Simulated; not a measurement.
# 2H MoTe2

Level of theory: rVV10 (plane waves, PAW).

Cell: relaxed at this level.

| Quantity | Value |
|---|---|
| interlayer binding energy | 28.8 meV/Å² |
| layer repeat distance | 7.110 Å |
| gap between the layers | 3.461 Å |

Spin–orbit coupling is not included.

The result took around 7 core-minutes (rough).
